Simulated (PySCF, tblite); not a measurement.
# C₂H₄F₂O: protonation, NMR shifts

Aim: compute the protonation, NMR shifts of C₂H₄F₂O (`OCC(F)F`).

Programs: tblite 0.8.0 and PySCF 2.14.0, with routines of our own; each step states its level. All values are computed. Atoms count from 0.

## (1) The system as given

9 atoms, charge 0, multiplicity 1; geometry from: start built from the parent or by distance geometry.

## (2) Relaxing the molecule with GFN2-xTB

Job settings and geometry (Å):

```
{"job": {"kind": "relax", "xc": "GFN2-xTB", "basis": "xTB"}, "charge": 0, "multiplicity": 1}
O      1.492000    -0.013100     0.702800
C      0.509700    -0.350800    -0.318200
C     -0.875400     0.034500     0.103400
F     -0.981200     1.414300     0.089000
F     -1.780700    -0.401400    -0.816100
H      1.433000     0.962300     0.789600
H      0.811500     0.134900    -1.241600
H      0.586600    -1.431900    -0.446100
H     -1.168400    -0.336700     1.086900
```

Launch:

```sh
$ OMP_NUM_THREADS=1 python redox_run.py task.json out
```

The driver reads the jobs from task.json and runs them one after another.

What it wrote:

```text
step      E/eV     max force
  0    -539.86628    2.168
  1    -539.95146    0.471
  2    -539.95752    0.197
  3    -539.96021    0.168
  4    -539.96374    0.119
  5    -539.96429    0.067
  6    -539.96485    0.057
  7    -539.96516    0.052
  8    -539.96535    0.032
  9    -539.96543    0.029
 10    -539.96550    0.034
 11    -539.96557    0.034
 12    -539.96562    0.020
 13    -539.96565    0.016
 14    -539.96567    0.015
 15    -539.96569    0.017
 16    -539.96571    0.015
 17    -539.96572    0.010
```

The steps of the relaxation:

| step | energy from step 0 (eV) | largest force (eV/Å) |
| --- | --- | --- |
| 0 | 0.0000 | 2.1682 |
| 1 | -0.0852 | 0.4710 |
| 2 | -0.0912 | 0.1968 |
| 3 | -0.0939 | 0.1682 |
| 4 | -0.0975 | 0.1194 |
| 5 | -0.0980 | 0.0668 |
| 6 | -0.0986 | 0.0565 |
| 7 | -0.0989 | 0.0517 |
| 8 | -0.0991 | 0.0319 |
| 9 | -0.0992 | 0.0286 |
| 10 | -0.0992 | 0.0345 |
| 11 | -0.0993 | 0.0340 |
| 12 | -0.0993 | 0.0199 |
| 13 | -0.0994 | 0.0159 |
| 14 | -0.0994 | 0.0153 |
| 15 | -0.0994 | 0.0172 |
| 16 | -0.0994 | 0.0149 |
| 17 | -0.0994 | 0.0095 |

Close pairs (by a distance rule), those that changed most:

| bond | before (Å) | after (Å) | change (Å) |
| --- | --- | --- | --- |
| O0–C1 | 1.457 | 1.398 | -0.059 |
| C1–C2 | 1.498 | 1.531 | +0.033 |
| C2–F3 | 1.384 | 1.360 | -0.024 |
| O0–H5 | 0.981 | 0.966 | -0.015 |
| C1–H6 | 1.086 | 1.099 | +0.013 |
| C2–F4 | 1.362 | 1.351 | -0.011 |
| C2–H8 | 1.091 | 1.100 | +0.009 |
| C1–H7 | 1.091 | 1.092 | +0.001 |

The end geometry stands in the next job.

## (3) Vibrational analysis with GFN2-xTB

Job settings and geometry (Å):

```
{"job": {"kind": "ir", "xc": "GFN2-xTB", "basis": "xTB"}, "charge": 0, "multiplicity": 1}
O      1.463010    -0.008084     0.689233
C      0.545868    -0.346994    -0.309554
C     -0.879880     0.046347     0.087527
F     -0.994907     1.401016     0.103539
F     -1.774022    -0.405021    -0.819135
H      1.461162     0.949548     0.812823
H      0.784598     0.132201    -1.269214
H      0.589274    -1.431977    -0.427668
H     -1.167978    -0.325049     1.082091
```

What it wrote:

```text
mode    cm-1     km/mol
  1      84.7     10.37
  2     223.3      1.51
  3     385.0    173.80
  4     413.4     55.68
  5     456.4      3.96
  6     536.7      3.06
  7     870.0     32.82
  8    1035.7     58.34
  9    1037.9    113.45
 10    1092.8    138.51
 11    1107.2     85.99
 12    1158.3     25.94
 13    1241.0     17.14
 14    1269.1     22.60
 15    1307.0     54.31
 16    1339.4     26.76
 17    1448.0      2.96
 18    2899.8      1.98
 19    2917.0     56.69
 20    2998.0      7.98
 21    3518.8     20.55
ZPE 163.526  H(298)-E 180.306  G(298)-E 88.110 kJ/mol  S 309.23 J/(mol K)
```

The strongest bands and the atoms that carry them (share of the mass-weighted mode):

| cm⁻¹ | km/mol | atoms |
| --- | --- | --- |
| 385 | 173.8 | H5 53 %, F4 15 % |
| 413 | 55.7 | F4 25 %, O0 24 %, H5 23 %, F3 18 % |
| 1036 | 58.3 | C2 27 %, C1 25 %, H7 16 %, H6 15 % |
| 1038 | 113.5 | C2 53 %, F4 12 %, F3 11 % |
| 1093 | 138.5 | C2 45 %, F4 19 %, H8 15 % |
| 1107 | 86.0 | C1 36 %, O0 33 % |
| 1307 | 54.3 | H6 40 %, H5 29 % |
| 2917 | 56.7 | H8 58 %, H6 35 % |

## (4) Optimising the geometry at PBE0-D3(BJ)/def2-SVP

Settings changed since step 3:

```diff
@@ -1,2 +1,2 @@
-{"job": {"kind": "ir", "xc": "GFN2-xTB", "basis": "xTB"}, "charge": 0, "multiplicity": 1}
+{"job": {"xc": "PBE0", "basis": "def2-SVP", "d3": "d3bj", "grid": 1, "kind": "geom"}, "charge": 0, "multiplicity": 1}
 O      1.463010    -0.008084     0.689233
```

What it wrote:

```text
step   0  E = -352.89267923  max force = 0.012755
step   1  E = -352.89313656  max force = 0.013876
step   2  E = -352.89375342  max force = 0.003512
step   3  E = -352.89382686  max force = 0.001239
step   4  E = -352.89383752  max force = 0.000422
optimisation converged
```

It took 13 s on 1 thread of Arm Neoverse V1, shared host.

Along the way:

| step | energy from step 0 (eV) | largest force component (eV/Å) |
| --- | --- | --- |
| 0 | 0.0000 | 0.6559 |
| 1 | -0.0124 | 0.7135 |
| 2 | -0.0292 | 0.1806 |
| 3 | -0.0312 | 0.0637 |
| 4 | -0.0315 | 0.0217 |

Close pairs (by a distance rule), those that changed most:

| bond | before (Å) | after (Å) | change (Å) |
| --- | --- | --- | --- |
| C1–C2 | 1.531 | 1.511 | -0.020 |
| C1–H6 | 1.099 | 1.108 | +0.009 |
| C1–H7 | 1.092 | 1.100 | +0.008 |
| O0–C1 | 1.398 | 1.392 | -0.005 |
| C2–H8 | 1.100 | 1.104 | +0.004 |
| C2–F4 | 1.351 | 1.348 | -0.003 |
| O0–H5 | 0.966 | 0.964 | -0.001 |
| C2–F3 | 1.360 | 1.360 | +0.001 |

The next job starts from the end point, and lists it.

| at the end point | value |
| --- | --- |
| point group (found at 0.08 Å tolerance) | C1 |
| rotational constants (GHz, main isotopes) | 9.186, 3.814, 2.901 |
| dipole moment (D) | 0.41 |

## (5) Harmonic vibrations (C₂H₄F₂O): PBE0-D3(BJ)/def2-SVP

Job settings and geometry (Å):

```
{"job": {"xc": "PBE0", "basis": "def2-SVP", "d3": "d3bj", "grid": 2, "kind": "hessian"}, "charge": 0, "multiplicity": 1}
O      1.323013    -0.915881     0.034032
C      0.065916    -0.551111    -0.440823
C     -0.558326     0.518073     0.425698
F      0.256712     1.607016     0.422465
F     -1.752448     0.886381    -0.079463
H      1.879431    -0.128518     0.013738
H      0.079589    -0.163928    -1.479058
H     -0.579741    -1.441952    -0.425474
H     -0.689898     0.199952     1.474666
```

What it wrote:

```text
coarse grid: 7912 points
cycle   1  E = -352.7158127885  dE =  6.199e-01  |g| = 8.482e-01  |ddm| = 2.896e+00
cycle   2  E = -352.5924203134  dE =  1.234e-01  |g| = 1.200e+00  |ddm| = 1.451e+00
cycle   3  E = -352.8404476498  dE = -2.480e-01  |g| = 5.260e-02  |ddm| = 8.903e-01
cycle   4  E = -352.8409391267  dE = -4.915e-04  |g| = 2.229e-02  |ddm| = 6.141e-02
cycle   5  E = -352.8410468259  dE = -1.077e-04  |g| = 5.676e-03  |ddm| = 2.316e-02
cycle   6  E = -352.8410522435  dE = -5.418e-06  |g| = 1.774e-03  |ddm| = 4.717e-03
final grid: 78320 points
cycle   7  E = -352.8938395622  dE = -2.182e-05  |g| = 8.009e-03  |ddm| = 1.791e-02
cycle   8  E = -352.8938280908  dE =  1.147e-05  |g| = 1.140e-02  |ddm| = 1.321e-02
cycle   9  E = -352.8938516404  dE = -2.355e-05  |g| = 3.747e-04  |ddm| = 7.704e-03
cycle  10  E = -352.8938516677  dE = -2.729e-08  |g| = 1.545e-04  |ddm| = 4.953e-04
cycle  11  E = -352.8938516727  dE = -5.021e-09  |g| = 3.487e-05  |ddm| = 1.490e-04
cycle  12  E = -352.8938516728  dE = -1.666e-10  |g| = 1.479e-05  |ddm| = 3.544e-05
cycle  13  E = -352.8938516729  dE = -3.558e-11  |g| = 2.194e-06  |ddm| = 1.228e-05
converged SCF energy = -352.8938516729

mode    cm-1
  1     135.1
  2     238.3
  3     408.9
  4     450.3
  5     503.6
  6     589.3
  7     899.7
  8    1108.0
  9    1149.6
 10    1177.5
 11    1183.1
 12    1228.8
 13    1337.5
 14    1393.0
 15    1412.8
 16    1462.3
 17    1477.9
 18    3027.3
 19    3101.6
 20    3142.3
 21    3867.9
ZPE 175.222  H(298)-E 191.202  G(298)-E 100.578 kJ/mol  S 303.95 J/(mol K)
```

It took 2.3 min on 1 thread of Arm Neoverse V1, shared host; peak memory 1.4 GiB.

Zero-point energy 175.22 kJ/mol (xTB gave 163.53).

## (6) Single point (C2H4F2O): wB97X-D3(BJ)/def2-TZVP

Geometry: PBE0-D3(BJ)/def2-SVP.

Settings changed since step 5:

```diff
@@ -1,2 +1,2 @@
-{"job": {"xc": "PBE0", "basis": "def2-SVP", "d3": "d3bj", "grid": 2, "kind": "hessian"}, "charge": 0, "multiplicity": 1}
+{"job": {"kind": "sp", "xc": "wB97X", "basis": "def2-TZVP", "d3": "d3bj", "grid": 2}, "charge": 0, "multiplicity": 1}
 O      1.323013    -0.915881     0.034032
```

What it wrote:

```text
coarse grid: 7912 points
cycle   1  E = -353.5855413823  dE =  7.501e-01  |g| = 9.259e-01  |ddm| = 2.104e+00
cycle   2  E = -353.5778011076  dE =  7.740e-03  |g| = 1.031e+00  |ddm| = 9.263e-01
cycle   3  E = -353.7350851532  dE = -1.573e-01  |g| = 4.624e-02  |ddm| = 4.356e-01
cycle   4  E = -353.7354780737  dE = -3.929e-04  |g| = 1.745e-02  |ddm| = 3.960e-02
cycle   5  E = -353.7355370824  dE = -5.901e-05  |g| = 6.356e-03  |ddm| = 1.761e-02
cycle   6  E = -353.7355439925  dE = -6.910e-06  |g| = 1.944e-03  |ddm| = 4.665e-03
final grid: 78320 points
cycle   7  E = -353.7391784111  dE = -6.540e-05  |g| = 5.949e-03  |ddm| = 2.419e-02
cycle   8  E = -353.7391791528  dE = -7.417e-07  |g| = 5.405e-03  |ddm| = 5.643e-03
cycle   9  E = -353.7391828929  dE = -3.740e-06  |g| = 5.564e-04  |ddm| = 2.449e-03
cycle  10  E = -353.7391829399  dE = -4.705e-08  |g| = 1.844e-04  |ddm| = 3.779e-04
cycle  11  E = -353.7391829468  dE = -6.923e-09  |g| = 2.845e-05  |ddm| = 1.593e-04
converged SCF energy = -353.7391829468
```

Wall time 7.5 s (1 thread of Arm Neoverse V1, shared host); peak memory 0.61 GiB.

## (7) Relaxing the molecule with GFN2-xTB

This step treats C2H5F2O+, `[OH2+]CC(F)F`.

Job settings and geometry (Å):

```
{"job": {"kind": "relax", "xc": "GFN2-xTB", "basis": "xTB"}, "charge": 1, "multiplicity": 1}
O      1.339300    -0.922000     0.028800
C      0.055200    -0.542500    -0.463800
C     -0.540900     0.510500     0.428900
F      0.254200     1.621600     0.401900
F     -1.755700     0.882500    -0.068100
H      1.868400    -0.130200     0.005000
H      0.080000    -0.158100    -1.490100
H     -0.568300    -1.432900    -0.420400
H     -0.680900     0.193100     1.473400
H      1.609900    -1.813200     0.342500
```

What it wrote:

```text
step      E/eV     max force
  0    -539.79037    1.821
  1    -539.86775    0.744
  2    -539.90066    0.604
  3    -539.93773    0.647
  4    -539.95956    0.413
  5    -539.97338    0.430
  6    -539.99041    0.535
  7    -540.01682    0.746
  8    -540.04226    0.804
  9    -540.07967    0.516
 10    -540.09897    0.400
 11    -540.11213    0.364
 12    -540.11685    0.319
 13    -540.12190    0.257
 14    -540.12736    0.238
 15    -540.13209    0.234
 16    -540.13544    0.192
 17    -540.13900    0.170
 18    -540.14321    0.247
 19    -540.14821    0.273
 20    -540.15306    0.242
 21    -540.15834    0.242
 22    -540.16463    0.291
 23    -540.17112    0.285
 24    -540.17637    0.199
 25    -540.17939    0.133
 26    -540.18096    0.161
 27    -540.18243    0.160
 28    -540.18395    0.116
 29    -540.18505    0.114
 30    -540.18592    0.122
 31    -540.18700    0.165
 32    -540.18900    0.207
 33    -540.19384    0.229
 34    -540.19778    0.199
 35    -540.20160    0.143
 36    -540.20386    0.106
 37    -540.20532    0.085
 38    -540.20601    0.093
 39    -540.20630    0.047
 40    -540.20657    0.043
 41    -540.20676    0.043
 42    -540.20715    0.037
 43    -540.20732    0.042
 44    -540.20758    0.048
 45    -540.20785    0.056
 46    -540.20826    0.068
 47    -540.20872    0.063
 48    -540.20913    0.079
 49    -540.20951    0.084
 50    -540.21002    0.077
 51    -540.21067    0.091
 52    -540.21130    0.087
 53    -540.21180    0.074
 54    -540.21225    0.077
 55    -540.21277    0.073
 56    -540.21340    0.088
 57    -540.21367    0.135
 58    -540.21437    0.054
 59    -540.21461    0.036
 60    -540.21481    0.045
 61    -540.21487    0.034
 62    -540.21495    0.013
 63    -540.21496    0.014
 64    -540.21498    0.013
 65    -540.21500    0.016
 66    -540.21503    0.020
 67    -540.21510    0.039
 68    -540.21520    0.107
 69    -540.21547    0.066
 70    -540.21635    0.252
 71    -540.21907    0.405
 72    -540.19972    0.872
 73    -540.22827    0.800
 74    -540.22260    0.363
 75    -540.23511    0.185
 76    -540.23306    1.084
 77    -540.24600    0.230
 78    -540.25407    0.308
 79    -540.25459    1.156
 80    -540.27274    0.395
 81    -540.28290    0.349
 82    -540.29953    0.998
 83    -540.32030    0.321
 84    -540.33731    0.251
 85    -540.34807    0.769
 86    -540.36334    0.247
 87    -540.37209    0.267
 88    -540.37056    0.778
 89    -540.38804    0.197
 90    -540.39266    0.143
 91    -540.39625    0.287
 92    -540.39913    0.094
 93    -540.40007    0.090
 94    -540.40185    0.062
 95    -540.40209    0.067
 96    -540.40224    0.045
 97    -540.40233    0.031
 98    -540.40242    0.026
 99    -540.40251    0.021
100    -540.40255    0.014
101    -540.40257    0.008
```

The steps of the relaxation: (not every step is listed) (the energy doesn't fall at every step)

| step | energy from step 0 (eV) | largest force (eV/Å) |
| --- | --- | --- |
| 0 | 0.0000 | 1.8206 |
| 1 | -0.0774 | 0.7440 |
| 2 | -0.1103 | 0.6042 |
| 3 | -0.1474 | 0.6466 |
| 4 | -0.1692 | 0.4126 |
| 5 | -0.1830 | 0.4304 |
| 6 | -0.2000 | 0.5355 |
| 7 | -0.2264 | 0.7462 |
| 8 | -0.2519 | 0.8037 |
| 16 | -0.3451 | 0.1923 |
| 24 | -0.3860 | 0.1994 |
| 32 | -0.3986 | 0.2071 |
| 40 | -0.4162 | 0.0432 |
| 48 | -0.4188 | 0.0785 |
| 56 | -0.4230 | 0.0885 |
| 64 | -0.4246 | 0.0130 |
| 72 | -0.4093 | 0.8721 |
| 80 | -0.4824 | 0.3947 |
| 88 | -0.5802 | 0.7780 |
| 96 | -0.6119 | 0.0451 |
| 97 | -0.6120 | 0.0314 |
| 98 | -0.6120 | 0.0265 |
| 99 | -0.6121 | 0.0213 |
| 100 | -0.6122 | 0.0136 |
| 101 | -0.6122 | 0.0078 |

Close pairs (by a distance rule), those that changed most:

| bond | before (Å) | after (Å) | change (Å) |
| --- | --- | --- | --- |
| O0–H5 | 0.953 | 0.990 | +0.037 |
| O0–C1 | 1.427 | 1.459 | +0.032 |
| C1–C2 | 1.504 | 1.532 | +0.029 |
| C2–F3 | 1.367 | 1.351 | -0.016 |
| C2–F4 | 1.364 | 1.350 | -0.014 |
| O0–H9 | 0.983 | 0.990 | +0.007 |
| C1–H7 | 1.088 | 1.093 | +0.005 |
| C2–H8 | 1.101 | 1.097 | -0.003 |

The final coordinates are the input of the step that follows.

## (8) Vibrational analysis with GFN2-xTB

Job settings and geometry (Å):

```
{"job": {"kind": "ir", "xc": "GFN2-xTB", "basis": "xTB"}, "charge": 1, "multiplicity": 1}
O      1.390283    -0.627960    -0.488957
C     -0.049241    -0.803290    -0.330603
C     -0.576301     0.365821     0.507916
F      0.112358     0.358384     1.669670
F     -0.221429     1.500570    -0.132407
H      1.563775     0.233967    -0.943179
H     -0.498893    -0.813807    -1.326558
H     -0.218327    -1.759989     0.169555
H     -1.655206     0.364778     0.707419
H      1.814222    -0.609685     0.405088
```

What it wrote:

```text
mode    cm-1     km/mol
  1      86.4      4.87
  2     216.5     69.51
  3     246.8     98.04
  4     378.2     13.48
  5     467.8     24.03
  6     682.4      6.49
  7     858.5      0.02
  8     886.6     62.33
  9     972.1     24.12
 10     976.2     83.06
 11     995.2    451.50
 12    1079.8    113.75
 13    1080.0     97.52
 14    1191.5     14.83
 15    1203.8      5.69
 16    1217.0     24.13
 17    1260.6     12.58
 18    1382.5    180.26
 19    1408.1     47.76
 20    2944.0      5.03
 21    3024.3     14.32
 22    3028.6     14.47
 23    3138.5    262.01
 24    3156.5    125.98
ZPE 190.696  H(298)-E 208.116  G(298)-E 114.888 kJ/mol  S 312.69 J/(mol K)
```

Which atoms move in the most intense modes:

| cm⁻¹ | km/mol | atoms |
| --- | --- | --- |
| 247 | 98.0 | H9 44 %, H5 44 % |
| 976 | 83.1 | H5 18 %, H9 17 %, H6 17 %, H7 16 % |
| 995 | 451.5 | H9 36 %, H5 35 %, O0 16 % |
| 1080 | 113.8 | C2 37 %, F3 16 %, H8 14 %, C1 11 % |
| 1080 | 97.5 | C2 41 %, F4 21 %, H8 21 % |
| 1382 | 180.3 | H6 23 %, H7 23 %, H5 21 %, H9 21 % |
| 3138 | 262.0 | H9 47 %, H5 45 % |
| 3156 | 126.0 | H5 49 %, H9 47 % |

## (9) Relaxing the molecule at PBE0-D3(BJ)/def2-SVP

This step treats C2H5F2O+, `[OH2+]CC(F)F`.

Settings changed since step 8:

```diff
@@ -1,2 +1,2 @@
-{"job": {"kind": "ir", "xc": "GFN2-xTB", "basis": "xTB"}, "charge": 1, "multiplicity": 1}
+{"job": {"xc": "PBE0", "basis": "def2-SVP", "d3": "d3bj", "grid": 1, "kind": "geom"}, "charge": 1, "multiplicity": 1}
 O      1.390283    -0.627960    -0.488957
```

What it wrote:

```text
step   0  E = -353.18617770  max force = 0.024692
step   1  E = -353.18753721  max force = 0.003917
step   2  E = -353.18774830  max force = 0.001850
step   3  E = -353.18782343  max force = 0.001069
step   4  E = -353.18785489  max force = 0.000604
step   5  E = -353.18786531  max force = 0.000565
step   6  E = -353.18787257  max force = 0.000317
optimisation converged
```

Run time: 18 s. Hardware: 1 thread of Arm Neoverse V1, shared host.

Relaxation path:

| step | energy from step 0 (eV) | largest force component (eV/Å) |
| --- | --- | --- |
| 0 | 0.0000 | 1.2697 |
| 1 | -0.0370 | 0.2014 |
| 2 | -0.0427 | 0.0951 |
| 3 | -0.0448 | 0.0550 |
| 4 | -0.0456 | 0.0311 |
| 5 | -0.0459 | 0.0291 |
| 6 | -0.0461 | 0.0163 |

Distances of close pairs at the start and the end, largest changes first:

| bond | before (Å) | after (Å) | change (Å) |
| --- | --- | --- | --- |
| O0–C1 | 1.459 | 1.486 | +0.028 |
| C1–C2 | 1.532 | 1.513 | -0.019 |
| O0–H9 | 0.990 | 0.982 | -0.007 |
| C2–F3 | 1.351 | 1.344 | -0.006 |
| O0–H5 | 0.990 | 0.984 | -0.005 |
| C2–H8 | 1.097 | 1.102 | +0.005 |
| C1–H7 | 1.093 | 1.097 | +0.004 |
| C1–H6 | 1.093 | 1.097 | +0.004 |

The final coordinates are the input of the step that follows.

| at the end point | value |
| --- | --- |
| rotational constants (GHz, main isotopes) | 6.928, 4.439, 3.694 |

(Continued in part 2 of 3.)
